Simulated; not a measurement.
Pulling on the Si1–H2 bond in H3Si (SMILES [SiH3]) (multiplicity 2 held, fragments rigid). Energies count from the point at 1.483 Å.
Geometry at that point (charge 0, multiplicity 2):
```xyz
4

Si    -0.0004     0.0000     0.0803
H     -0.5743     1.2882    -0.3781
H      1.4056    -0.1454    -0.3678
H     -0.8258    -1.1433    -0.3782
```

U- levels take the lowest unrestricted solution at each point, which mixes spins at long bonds. Full CI gives the lowest state of the spin. Curves can end on different states.

Cores are frozen in the correlated methods.

The values were computed with Gaussian orbitals.

Energies in eV.

| R (Å) | U-HF/6-31G | U-SCS-MP2/6-31G | U-CCSD/6-31G | FCI/6-31G |
|---|---|---|---|---|
| 1.186 | 1.39 | 1.45 | 1.48 | 1.49 |
| 1.335 | 0.29 | 0.33 | 0.35 | 0.35 |
| 1.483 | 0.00 | 0.00 | 0.00 | 0.00 |
| 1.631 | 0.14 | 0.10 | 0.08 | 0.07 |
| 1.779 | 0.51 | [?] | 0.37 | 0.36 |
| 2.002 | 1.24 | [?] | 0.95 | 0.94 |
| 2.224 | 1.93 | 2.00 | 1.56 | 1.52 |
| 2.595 | 2.49 | 2.83 | 2.40 | 2.31 |
| 2.966 | 2.67 | 2.98 | 2.88 | 2.80 |
| 3.411 | 2.73 | 3.06 | 3.07 | 3.05 |
| 4.004 | 2.75 | 3.08 | 3.09 | 3.09 |
| 4.745 | 2.76 | 3.09 | 3.09 | 3.09 |

**Question.** What belongs in the gaps?

**Answer.** 
- 2.002, U-SCS-MP2/6-31G: 1.08
- 1.779, U-SCS-MP2/6-31G: 0.43

Doubts at one or more of the structures used: a spin-contaminated determinant (U-HF/6-31G, U-SCS-MP2/6-31G, U-CCSD/6-31G); T1 above 0.05 (U-CCSD/6-31G).
